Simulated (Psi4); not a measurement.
**B3LYP/6-31G(d) (spherical functions) run of BPH6 (SMILES [BH3-][PH3+])**

What is the vertical electron affinity of BPH6 at B3LYP/6-31G* (spherical functions)? 

Program for the calculation: Psi4 1.11.

1 further run of the same task is left out (set aside as unsound or not needed). Runs told in other sessions of the task aren't counted.

### Step 1. The molecule

BPH6 has 8 atoms, charge 0, and is taken as a singlet. As SMILES, `[BH3-][PH3+]`. The shape is that of a PBE0-D4/def2-TZVP optimisation.

Bond lengths: B1–P2 1.910 Å, B1–H3 1.209 Å, B1–H4 1.209 Å, B1–H5 1.209 Å, P2–H6 1.408 Å, P2–H7 1.409 Å, P2–H8 1.408 Å. Some angles: B1–P2–H6 118.0°, B1–P2–H7 118.1°, B1–P2–H8 118.0°, P2–B1–H3 103.8°, P2–B1–H4 103.8°, P2–B1–H5 103.8°, H6–P2–H7 99.7°, H6–P2–H8 99.7°, H7–P2–H8 99.7°, H3–B1–H4 114.5°.

### Step 2. Energy and gradient at B3LYP/6-31G(d) (spherical functions)

Contents of input.dat:

```
memory 1.6 GB

molecule geom {
  B
  P 1 R2
  H 1 R3 2 A3
  H 1 R4 3 A4 2 D4
  H 1 R5 4 A5 3 D5
  H 2 R6 1 A6 4 D6
  H 2 R7 6 A7 1 D7
  H 2 R8 6 A8 7 D8

  R2 = 1.910234
  R3 = 1.209149
  A3 = 103.78266
  R4 = 1.209077
  A4 = 114.50423
  D4 = 112.45937
  R5 = 1.209159
  A5 = 114.502
  D5 = -135.11661
  R6 = 1.408393
  A6 = 118.03282
  D6 = -179.98103
  R7 = 1.408511
  A7 = 99.69246
  D7 = 129.17104
  R8 = 1.408497
  A8 = 99.69328
  D8 = 101.6758
  symmetry c1
  no_reorient
  no_com
}

set basis 6-31G*
set puream true
set e_convergence 1e-09
set d_convergence 1e-08
set scf_type pk
set dft_radial_points 99
set dft_spherical_points 590

e, wfn = gradient('b3lyp', return_wfn=True)
oeprop(wfn, 'MULLIKEN_CHARGES', 'WIBERG_LOWDIN_INDICES', 'DIPOLE')
```

Run with:

```sh
$ psi4 -i input.dat -o output.dat -n 1
```

output.dat (excerpt; [...] marks lines left out):

```text
[...]
  Running in c1 symmetry.
[...]
  Nuclear repulsion =   59.544512680838281
[...]
  Multiplicity = 1
[...]
  Nalpha       = 13
  Nbeta        = 13
[...]
    Number of basis functions: 44
[...]
   @RKS iter   1:  -369.62843626787446   -2.19521e-01   1.03648e-02 DIIS/ADIIS
[...]
   @RKS iter   9:  -369.78300039777787   -7.38964e-12   3.01839e-09 DIIS
[...]
    Orbital Energies [Eh]
    ---------------------
    Doubly Occupied:
       1A    -77.116133     2A     -6.676428     3A     -6.605822
       4A     -4.766903     5A     -4.766902     6A     -4.763165
       7A     -0.707242     8A     -0.501558     9A     -0.442651
      10A     -0.442630    11A     -0.317039    12A     -0.300679
      13A     -0.300671
[...]
  @RKS Final Energy:  -369.78300039777787
   => Energetics <=
    Nuclear Repulsion Energy =             59.5445126808382810
    One-Electron Energy =                -626.2206302789556958
    Two-Electron Energy =                 220.7469458367021673
    DFT Exchange-Correlation Energy =     -23.8538286363625645
    Empirical Dispersion Energy =           0.0000000000000000
    VV10 Nonlocal Energy =                  0.0000000000000000
    Total Energy =                       -369.7830003977778688
[...]
  -Total Gradient:
     Atom            X                  Y                   Z
    ------   -----------------  -----------------  -----------------
       1       -0.000029427207    -0.000001779263     0.008016782411
       2        0.000041324825     0.000018665092    -0.006929140182
       3        0.000001048620     0.000020928328     0.000839390483
       4       -0.000000142274    -0.000001072062     0.000833422492
       5        0.000021439606    -0.000015000290     0.000839991719
       6       -0.000747663406    -0.000431171246    -0.001217059374
       7       -0.000001875134     0.000824807175    -0.001187329211
       8        0.000715080596    -0.000415751700    -0.001196423124
[...]
 Multipole Moments:
 ------------------------------------------------------------------------------------
     Multipole            Electronic (a.u.)      Nuclear  (a.u.)        Total (a.u.)
 ------------------------------------------------------------------------------------
 L = 1.  Multiply by 2.5417464519 to convert [e a0] to [Debye]
 Dipole X            :         -0.0005078            0.0004995           -0.0000084
 Dipole Y            :         -0.0005376            0.0005480            0.0000105
 Dipole Z            :          2.0911988           -0.4936840            1.5975148
 Magnitude           :                                                    1.5975148
[...]
  Mulliken Charges: (a.u.)
   Center  Symbol    Alpha    Beta     Spin     Total
       1     B     2.59994  2.59994  0.00000 -0.19987
       2     P     7.41831  7.41831  0.00000  0.16337
       3     H     0.51836  0.51836  0.00000 -0.03672
       4     H     0.51834  0.51834  0.00000 -0.03668
       5     H     0.51836  0.51836  0.00000 -0.03673
       6     H     0.47555  0.47555  0.00000  0.04891
       7     H     0.47557  0.47557  0.00000  0.04885
       8     H     0.47557  0.47557  0.00000  0.04886
   Total alpha = 13.00000, Total beta = 13.00000, Total charge =  0.00000
[...]
```

Wall time 6.9 s (1 thread of Intel Xeon 6975P-C (Granite Rapids), shared host); peak memory 0.78 GiB.

### Step 3. The doublet anion: the energy at UB3LYP/6-31G(d) (spherical functions)

Contents of bh6p.py:

```python
import psi4

psi4.set_memory('1600 MB')
psi4.set_num_threads(1)
psi4.set_output_file('bh6p.out', False)

m = psi4.geometry("""
-1 2
B
P 1 1.910234
H 1 1.209149 2 103.78266
H 1 1.209077 3 114.50423 2 112.45937
H 1 1.209159 4 114.502 3 -135.11661
H 2 1.408393 1 118.03282 4 -179.98103
H 2 1.408511 6 99.69246 1 129.17104
H 2 1.408497 6 99.69328 7 101.6758
symmetry c1
no_reorient
no_com
""")

psi4.set_options({
    'reference': 'uks',
    'puream': True,
    'e_convergence': 1e-09,
    'd_convergence': 1e-08,
    'scf_type': 'pk',
    'dft_radial_points': 99,
    'dft_spherical_points': 590,
    'maxiter': 100,
})

e_tot, wfn = psi4.energy('b3lyp/6-31G*', return_wfn=True)
psi4.oeprop(wfn, 'QUADRUPOLE', 'MULLIKEN_CHARGES', 'LOWDIN_CHARGES')
print(f'b3lyp/6-31G* energy: {e_tot:.10f} Eh')
```

Run with:

```sh
$ python bh6p.py
```

bh6p.out (excerpt; [...] marks lines left out):

```text
[...]
  Running in c1 symmetry.
[...]
  Nuclear repulsion =   59.544512680838281
[...]
  Multiplicity = 2
[...]
  Nalpha       = 14
  Nbeta        = 13
[...]
    Number of basis functions: 44
[...]
   @UKS iter   1:  -369.32059183059124    8.83233e-02   1.48050e-02 DIIS/ADIIS
[...]
   @UKS iter  25:  -369.67227188176759   -8.46967e-12   1.59878e-09 DIIS
[...]
   @S^2 Observed:                7.534332189E-01
[...]
  @UKS Final Energy:  -369.67227188176759
   => Energetics <=
    Nuclear Repulsion Energy =             59.5445126808382810
    One-Electron Energy =                -632.4963925552533510
    Two-Electron Energy =                 227.3644379855271325
    DFT Exchange-Correlation Energy =     -24.0848299928796479
    Empirical Dispersion Energy =           0.0000000000000000
    VV10 Nonlocal Energy =                  0.0000000000000000
    Total Energy =                       -369.6722718817675855
  UHF NO Occupations:
  HONO-2 :   12  A 1.9996446
  HONO-1 :   13  A 1.9988790
[...]
 Multipole Moments:
 ------------------------------------------------------------------------------------
     Multipole            Electronic (a.u.)      Nuclear  (a.u.)        Total (a.u.)
 ------------------------------------------------------------------------------------
 L = 1.  Multiply by 2.5417464519 to convert [e a0] to [Debye]
 Dipole X            :          0.0379719            0.0004995            0.0384714
 Dipole Y            :         -0.0217995            0.0005480           -0.0212515
 Dipole Z            :          1.5373370           -0.4936840            1.0436530
 Magnitude           :                                                    1.0445780
 L = 2.  Multiply by 1.3450342976 to convert [e a0^2] to [Debye ang]
 Quadrupole XX       :        -37.4433368           15.6627026          -21.7806342
 Quadrupole XY       :         -0.8985968           -0.0000387           -0.8986355
[...]
```

Standard output:

```text
b3lyp/6-31G* energy: -369.6722718818 Eh
```

It took 19 s on 1 thread of Intel Xeon 6975P-C (Granite Rapids), shared host; peak memory 0.78 GiB.

### Step 4. What came out

Level: B3LYP/6-31G* (spherical functions).

| quantity | value |
| --- | --- |
| singlet BPH6: total energy | -369.78300 Eh |
| singlet BPH6: dipole moment | 4.06 D |
| singlet BPH6: HOMO energy | -8.18 eV |
| singlet BPH6: LUMO energy | 0.68 eV |
| singlet BPH6: HOMO–LUMO gap | 8.86 eV |
| singlet BPH6: largest force on an atom | 0.412 eV/Å |
| doublet anion: total energy | -369.67227 Eh |
| doublet anion: HOMO energy (highest over α and β) | 5.39 eV |
| doublet anion: LUMO energy (lowest over α and β) | 6.94 eV |
| doublet anion: ⟨S²⟩ | 0.753 |
| vertical electron affinity (to the doublet anion) | -3.013 eV |

**Reading.** The anion lies 3.01 eV (291 kJ/mol) above the neutral: the electron isn't bound at this level, and such a value depends on the basis. Without diffuse functions anions come out too high. The largest force (singlet BPH6) is 0.41 eV/Å: the shape isn't a stationary point for this species at this level. Mulliken charges (singlet BPH6) run from -0.20 on B1 to +0.16 on P2. Mulliken charges (doublet anion) run from -0.25 on P2 to -0.02 on H8; they depend strongly on the basis. The HOMO (doublet anion) lies at positive energy, 5.39 eV, from the functional's self-interaction, a short basis or an electron that isn't bound; only total energies against the neutral tell.
